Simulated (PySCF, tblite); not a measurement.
# C₅H₈O: changes of charge, part 2 of 3

tblite 0.8.0 and PySCF 2.14.0. Atoms count from 0.

## 9. Infrared spectrum with GFN2-xTB

The job: settings as JSON, then the geometry in Å.

```
{"job": {"kind": "ir", "xc": "GFN2-xTB", "basis": "xTB"}, "charge": 1, "multiplicity": 2}
C      2.107923     0.081766    -0.356504
C      0.825917    -0.410534     0.268421
O      0.730486    -1.195600     1.144195
C     -0.348679     0.265779    -0.410030
C     -1.539588     0.551349     0.454761
C     -1.583884    -0.565009    -0.581759
H      2.114882    -0.140278    -1.423808
H      2.934836    -0.427946     0.141249
H      2.196642     1.160588    -0.225883
H     -0.085428     0.972699    -1.185078
H     -1.547916     0.230955     1.486765
H     -2.054030     1.485952     0.279832
H     -1.623045    -1.568913    -0.183407
H     -2.128858    -0.437873    -1.506827
```

Output:

```text
mode    cm-1     km/mol
  1      57.6      4.16
  2     112.6      2.91
  3     228.4      2.61
  4     241.3      4.06
  5     341.6      5.03
  6     510.6     18.84
  7     554.3      8.23
  8     706.3     85.90
  9     721.5     64.65
 10     741.2      4.03
 11     854.1      9.38
 12     873.5      8.52
 13     899.0     34.55
 14     945.8     29.15
 15     976.7      0.74
 16     989.8     52.30
 17    1021.3     82.61
 18    1045.7      2.52
 19    1048.8      3.84
 20    1095.4      9.91
 21    1191.5     15.29
 22    1282.2     25.03
 23    1312.0     53.93
 24    1353.9     40.01
 25    1382.5     34.54
 26    1393.1     16.24
 27    1418.4     11.94
 28    1814.2    190.57
 29    2999.9     94.59
 30    3009.7     13.51
 31    3018.9     12.04
 32    3075.0      0.38
 33    3078.0     18.57
 34    3080.3     24.64
 35    3092.6      0.42
 36    3107.5      7.98
ZPE 296.526  H(298)-E 317.278  G(298)-E 215.326 kJ/mol  S 341.95 J/(mol K)
```

The strongest bands and the atoms that carry them (share of the mass-weighted mode):

| cm⁻¹ | km/mol | atoms |
| --- | --- | --- |
| 706 | 85.9 | H11 27 %, H13 22 %, H10 21 %, H12 18 % |
| 722 | 64.7 | H13 17 %, C4 14 %, C5 14 %, H11 13 % |
| 990 | 52.3 | H7 38 %, C0 18 %, H6 16 %, H8 14 % |
| 1021 | 82.6 | H10 24 %, H12 24 %, H13 22 %, H11 20 % |
| 1312 | 53.9 | H8 33 %, H6 33 %, H7 18 %, C0 13 % |
| 1354 | 40.0 | H7 54 %, H8 20 %, H6 19 % |
| 1814 | 190.6 | C1 59 %, O2 40 % |
| 3000 | 94.6 | H7 79 % |

## 10. Relaxing the molecule at PBE0-D3(BJ)/def2-SVP

This step treats C5H8O+ (doublet), labelled `CC(=[O+])C1CC1` (the label fixes atoms and charge, not where charge and spin sit).

Settings changed since step 9:

```diff
@@ -1,2 +1,2 @@
-{"job": {"kind": "ir", "xc": "GFN2-xTB", "basis": "xTB"}, "charge": 1, "multiplicity": 2}
+{"job": {"xc": "PBE0", "basis": "def2-SVP", "d3": "d3bj", "grid": 1, "kind": "geom"}, "charge": 1, "multiplicity": 2}
 C      2.107923     0.081766    -0.356504
```

Output:

```text
step   0  E = -269.69686482  max force = 0.023479
step   1  E = -269.70295801  max force = 0.015636
step   2  E = -269.70389096  max force = 0.013456
step   3  E = -269.70487761  max force = 0.004399
step   4  E = -269.70501381  max force = 0.001331
step   5  E = -269.70503204  max force = 0.000715
step   6  E = -269.70503728  max force = 0.000511
step   7  E = -269.70504174  max force = 0.000893
step   8  E = -269.70502096  max force = 0.000881
step   9  E = -269.70503950  max force = 0.000519
step  10  E = -269.70504296  max force = 0.000190
optimisation converged
```

Run time: 90 s. Hardware: 1 thread of Arm Neoverse V1, shared host; peak memory 0.55 GiB.

Along the way:

| step | energy from step 0 (eV) | largest force component (eV/Å) |
| --- | --- | --- |
| 0 | 0.0000 | 1.2073 |
| 1 | -0.1658 | 0.8040 |
| 2 | -0.1912 | 0.6919 |
| 3 | -0.2180 | 0.2262 |
| 4 | -0.2217 | 0.0684 |
| 5 | -0.2222 | 0.0368 |
| 6 | -0.2224 | 0.0263 |
| 7 | -0.2225 | 0.0459 |
| 8 | -0.2219 | 0.0453 |
| 9 | -0.2224 | 0.0267 |
| 10 | -0.2225 | 0.0098 |

Distances of close pairs at the start and the end, largest changes first:

| bond | before (Å) | after (Å) | change (Å) |
| --- | --- | --- | --- |
| C1–C3 | 1.516 | 1.447 | -0.069 |
| C4–C5 | 1.524 | 1.463 | -0.061 |
| C1–O2 | 1.180 | 1.224 | +0.044 |
| C3–C5 | 1.498 | 1.540 | +0.041 |
| C3–C4 | 1.499 | 1.540 | +0.041 |
| C4–H10 | 1.081 | 1.093 | +0.013 |
| C5–H12 | 1.081 | 1.093 | +0.013 |
| C0–H6 | 1.090 | 1.102 | +0.012 |

The next job starts from the end point, and lists it.

| at the end point | value |
| --- | --- |
| point group (found at 0.08 Å tolerance) | Cs |
| rotational constants (GHz, main isotopes) | 7.502, 2.559, 2.268 |
| ⟨S²⟩ | 0.756 |

## 11. Harmonic vibrations (C5H8O+ (doublet), CC(=[O+])C1CC1): PBE0-D3(BJ)/def2-SVP

The job: settings as JSON, then the geometry in Å.

```
{"job": {"xc": "PBE0", "basis": "def2-SVP", "d3": "d3bj", "grid": 2, "kind": "hessian"}, "charge": 1, "multiplicity": 2}
C      2.182452     0.144127    -0.371959
C      0.819594    -0.303747     0.123146
O      0.846539    -1.172181     0.984603
C     -0.394688     0.276609    -0.408925
C     -1.615050     0.426770     0.518642
C     -1.653540    -0.603192    -0.520288
H      2.195839    -0.054504    -1.456210
H      2.997918    -0.383994     0.135214
H      2.236638     1.229393    -0.187113
H     -0.211201     1.037649    -1.170465
H     -1.477585     0.127217     1.561169
H     -2.157409     1.364587     0.372603
H     -1.544941    -1.653071    -0.235028
H     -2.224727    -0.427524    -1.435615
```

Output:

```text
coarse grid: 11480 points
cycle   1  E = -269.5605537195  dE =  1.099e+00  |g| = 4.379e-01  |ddm| = 2.714e+00
cycle   2  E = -269.2323218594  dE =  3.282e-01  |g| = 1.020e+00  |ddm| = 1.184e+00
cycle   3  E = -269.6514530347  dE = -4.191e-01  |g| = 9.798e-02  |ddm| = 8.237e-01
cycle   4  E = -269.6548902725  dE = -3.437e-03  |g| = 9.173e-02  |ddm| = 2.145e-01
cycle   5  E = -269.6591768553  dE = -4.287e-03  |g| = 2.563e-02  |ddm| = 1.008e-01
cycle   6  E = -269.6596515172  dE = -4.747e-04  |g| = 1.247e-02  |ddm| = 4.587e-02
cycle   7  E = -269.6598305768  dE = -1.791e-04  |g| = 2.667e-03  |ddm| = 3.725e-02
cycle   8  E = -269.6598406734  dE = -1.010e-05  |g| = 8.792e-04  |ddm| = 9.866e-03
cycle   9  E = -269.6598414041  dE = -7.307e-07  |g| = 4.601e-04  |ddm| = 2.137e-03
final grid: 110224 points
cycle  10  E = -269.7049994759  dE = -1.651e-05  |g| = 7.236e-03  |ddm| = 1.978e-02
cycle  11  E = -269.7049412871  dE =  5.819e-05  |g| = 1.380e-02  |ddm| = 1.627e-02
cycle  12  E = -269.7050239592  dE = -8.267e-05  |g| = 1.393e-03  |ddm| = 1.112e-02
cycle  13  E = -269.7050248970  dE = -9.378e-07  |g| = 2.478e-04  |ddm| = 1.361e-03
cycle  14  E = -269.7050249409  dE = -4.389e-08  |g| = 1.706e-04  |ddm| = 5.060e-04
cycle  15  E = -269.7050249680  dE = -2.712e-08  |g| = 5.417e-05  |ddm| = 3.468e-04
cycle  16  E = -269.7050249716  dE = -3.641e-09  |g| = 1.632e-05  |ddm| = 1.743e-04
cycle  17  E = -269.7050249719  dE = -2.275e-10  |g| = 7.285e-06  |ddm| = 3.638e-05
cycle  18  E = -269.7050249719  dE = -4.644e-11  |g| = 1.914e-06  |ddm| = 1.353e-05
converged SCF energy = -269.7050249719

mode    cm-1
  1      66.6
  2     126.5
  3     218.3
  4     230.0
  5     332.6
  6     487.3
  7     581.3
  8     750.5
  9     785.1
 10     799.9
 11     875.9
 12     887.7
 13     975.9
 14     976.8
 15    1026.6
 16    1069.7
 17    1073.7
 18    1109.3
 19    1151.3
 20    1188.0
 21    1228.7
 22    1296.5
 23    1352.8
 24    1392.0
 25    1423.9
 26    1434.6
 27    1481.5
 28    1572.2
 29    3056.2
 30    3166.3
 31    3168.0
 32    3169.3
 33    3224.5
 34    3226.4
 35    3270.7
 36    3278.5
ZPE 307.770  H(298)-E 328.152  G(298)-E 226.695 kJ/mol  S 340.29 J/(mol K)
```

Wall time 9 min (1 thread of Arm Neoverse V1, shared host); peak memory 2 GiB.

Zero-point energy 307.77 kJ/mol (xTB gave 296.53).

## 12. Single point (C5H8O): wB97X-D3(BJ)/ma-def2-TZVP

Geometry: PBE0-D3(BJ)/def2-SVP, that of another charge or spin state.

Settings changed since step 11:

```diff
@@ -1,2 +1,2 @@
-{"job": {"xc": "PBE0", "basis": "def2-SVP", "d3": "d3bj", "grid": 2, "kind": "hessian"}, "charge": 1, "multiplicity": 2}
+{"job": {"kind": "sp", "xc": "wB97X", "basis": "ma-def2-TZVP", "d3": "d3bj", "grid": 2}, "charge": 0, "multiplicity": 1}
 C      2.182452     0.144127    -0.371959
```

Output:

```text
coarse grid: 11480 points
cycle   1  E = -270.6235127292  dE =  1.153e+00  |g| = 8.440e-01  |ddm| = 2.810e+00
cycle   2  E = -270.4839930399  dE =  1.395e-01  |g| = 1.282e+00  |ddm| = 3.318e+00
cycle   3  E = -270.7733760788  dE = -2.894e-01  |g| = 4.861e-02  |ddm| = 2.523e+00
cycle   4  E = -270.7741418567  dE = -7.658e-04  |g| = 2.630e-02  |ddm| = 2.062e-01
cycle   5  E = -270.7743391250  dE = -1.973e-04  |g| = 7.693e-03  |ddm| = 6.308e-02
cycle   6  E = -270.7743647097  dE = -2.558e-05  |g| = 2.462e-03  |ddm| = 2.928e-02
cycle   7  E = -270.7743683860  dE = -3.676e-06  |g| = 1.082e-03  |ddm| = 1.151e-02
final grid: 110224 points
cycle   8  E = -270.7603520081  dE = -4.957e-05  |g| = 5.336e-03  |ddm| = 6.175e-02
cycle   9  E = -270.7603503042  dE =  1.704e-06  |g| = 6.484e-03  |ddm| = 9.753e-03
cycle  10  E = -270.7603573912  dE = -7.087e-06  |g| = 6.610e-04  |ddm| = 4.924e-03
cycle  11  E = -270.7603574714  dE = -8.020e-08  |g| = 2.582e-04  |ddm| = 1.023e-03
cycle  12  E = -270.7603574904  dE = -1.897e-08  |g| = 4.696e-05  |ddm| = 4.849e-04
cycle  13  E = -270.7603574914  dE = -9.967e-10  |g| = 2.000e-05  |ddm| = 2.039e-04
converged SCF energy = -270.7603574914
```

Run time: 15 s. Hardware: 1 thread of Arm Neoverse V1, shared host; peak memory 1.1 GiB.

## 13. Single point (C₅H₈O+ (doublet), CC(=[O+])C1CC1): wB97X-D3(BJ)/ma-def2-TZVP

Geometry: PBE0-D3(BJ)/def2-SVP.

Settings changed since step 12:

```diff
@@ -1,2 +1,2 @@
-{"job": {"kind": "sp", "xc": "wB97X", "basis": "ma-def2-TZVP", "d3": "d3bj", "grid": 2}, "charge": 0, "multiplicity": 1}
+{"job": {"kind": "sp", "xc": "wB97X", "basis": "ma-def2-TZVP", "d3": "d3bj", "grid": 2}, "charge": 1, "multiplicity": 2}
 C      2.182452     0.144127    -0.371959
```

Output:

```text
final grid: 110224 points
cycle   1  E = -270.3168804056  dE =  6.826e-03  |g| = 5.447e-01  |ddm| = 8.885e-01
cycle   2  E = -270.2368817699  dE =  8.000e-02  |g| = 7.066e-01  |ddm| = 7.148e-01
cycle   3  E = -270.4178798130  dE = -1.810e-01  |g| = 6.934e-02  |ddm| = 4.490e-01
cycle   4  E = -270.4205260454  dE = -2.646e-03  |g| = 2.423e-02  |ddm| = 7.124e-02
cycle   5  E = -270.4213073916  dE = -7.813e-04  |g| = 1.180e-02  |ddm| = 3.601e-02
cycle   6  E = -270.4216106241  dE = -3.032e-04  |g| = 6.801e-03  |ddm| = 2.262e-02
cycle   7  E = -270.4217974524  dE = -1.868e-04  |g| = 1.700e-03  |ddm| = 2.963e-02
cycle   8  E = -270.4218089617  dE = -1.151e-05  |g| = 7.991e-04  |ddm| = 7.508e-03
cycle   9  E = -270.4218102323  dE = -1.271e-06  |g| = 3.419e-04  |ddm| = 2.407e-03
cycle  10  E = -270.4218104602  dE = -2.279e-07  |g| = 1.279e-04  |ddm| = 9.719e-04
cycle  11  E = -270.4218105046  dE = -4.446e-08  |g| = 4.994e-05  |ddm| = 4.356e-04
cycle  12  E = -270.4218105093  dE = -4.643e-09  |g| = 3.359e-05  |ddm| = 1.187e-04
converged SCF energy = -270.4218105093
```

Wall time 30 s (1 thread of Arm Neoverse V1, shared host); peak memory 1.3 GiB.

## 14. Single point (C₅H₈O): wB97X-D3(BJ)/ma-def2-TZVP in acetonitrile

Geometry: PBE0-D3(BJ)/def2-SVP.

The job: settings as JSON, then the geometry in Å.

```
{"job": {"kind": "sp", "xc": "wB97X", "basis": "ma-def2-TZVP", "d3": "d3bj", "grid": 2, "solvent": "acetonitrile"}, "charge": 0, "multiplicity": 1}
C      2.159906     0.052371    -0.325574
C      0.810245    -0.350439     0.207745
O      0.685501    -1.154178     1.105044
C     -0.376033     0.292417    -0.430374
C     -1.581507     0.531646     0.450752
C     -1.624157    -0.553589    -0.556991
H      2.220455    -0.163356    -1.404290
H      2.949926    -0.488655     0.209329
H      2.304011     1.138467    -0.208888
H     -0.172697     1.017195    -1.222833
H     -1.459239     0.237998     1.496576
H     -2.155478     1.444513     0.275286
H     -1.532407    -1.579850    -0.191760
H     -2.227913    -0.420657    -1.457764
```

Output:

```text
final grid: 110224 points
cycle   1  E = -270.7755817595  dE = -1.190e-03  |g| = 3.563e-02  |ddm| = 3.867e-01
cycle   2  E = -270.7755963919  dE = -1.463e-05  |g| = 4.163e-02  |ddm| = 1.291e-01
cycle   3  E = -270.7758866269  dE = -2.902e-04  |g| = 4.420e-03  |ddm| = 2.688e-02
cycle   4  E = -270.7758986714  dE = -1.204e-05  |g| = 1.271e-03  |ddm| = 3.328e-02
cycle   5  E = -270.7758996378  dE = -9.664e-07  |g| = 4.444e-04  |ddm| = 7.140e-03
cycle   6  E = -270.7758997210  dE = -8.317e-08  |g| = 1.187e-04  |ddm| = 1.789e-03
cycle   7  E = -270.7758997323  dE = -1.131e-08  |g| = 4.465e-05  |ddm| = 1.277e-03
cycle   8  E = -270.7758997332  dE = -8.511e-10  |g| = 1.168e-05  |ddm| = 2.268e-04
converged SCF energy = -270.7758997332
```

It took 14 s on 1 thread of Arm Neoverse V1, shared host; peak memory 1.3 GiB.

## 15. Single point (C5H8O+ (doublet), CC(=[O+])C1CC1): wB97X-D3(BJ)/ma-def2-TZVP in acetonitrile

Geometry: PBE0-D3(BJ)/def2-SVP.

The job: settings as JSON, then the geometry in Å.

```
{"job": {"kind": "sp", "xc": "wB97X", "basis": "ma-def2-TZVP", "d3": "d3bj", "grid": 2, "solvent": "acetonitrile"}, "charge": 1, "multiplicity": 2}
C      2.182452     0.144127    -0.371959
C      0.819594    -0.303747     0.123146
O      0.846539    -1.172181     0.984603
C     -0.394688     0.276609    -0.408925
C     -1.615050     0.426770     0.518642
C     -1.653540    -0.603192    -0.520288
H      2.195839    -0.054504    -1.456210
H      2.997918    -0.383994     0.135214
H      2.236638     1.229393    -0.187113
H     -0.211201     1.037649    -1.170465
H     -1.477585     0.127217     1.561169
H     -2.157409     1.364587     0.372603
H     -1.544941    -1.653071    -0.235028
H     -2.224727    -0.427524    -1.435615
```

Output:

```text
final grid: 110224 points
cycle   1  E = -270.5104823001  dE = -6.781e-04  |g| = 1.683e-02  |ddm| = 2.272e-01
cycle   2  E = -270.5105094364  dE = -2.714e-05  |g| = 1.784e-02  |ddm| = 6.944e-02
cycle   3  E = -270.5106315419  dE = -1.221e-04  |g| = 2.370e-03  |ddm| = 1.217e-02
cycle   4  E = -270.5106356329  dE = -4.091e-06  |g| = 1.069e-03  |ddm| = 1.024e-02
cycle   5  E = -270.5106368300  dE = -1.197e-06  |g| = 2.551e-04  |ddm| = 5.999e-03
cycle   6  E = -270.5106369640  dE = -1.340e-07  |g| = 1.308e-04  |ddm| = 6.674e-04
cycle   7  E = -270.5106370076  dE = -4.358e-08  |g| = 5.466e-05  |ddm| = 5.350e-04
cycle   8  E = -270.5106370177  dE = -1.012e-08  |g| = 2.322e-05  |ddm| = 2.541e-04
cycle   9  E = -270.5106370196  dE = -1.903e-09  |g| = 1.199e-05  |ddm| = 9.891e-05
converged SCF energy = -270.5106370196
```

It took 25 s on 1 thread of Arm Neoverse V1, shared host; peak memory 1.3 GiB.

(Continued in part 3 of 3.)
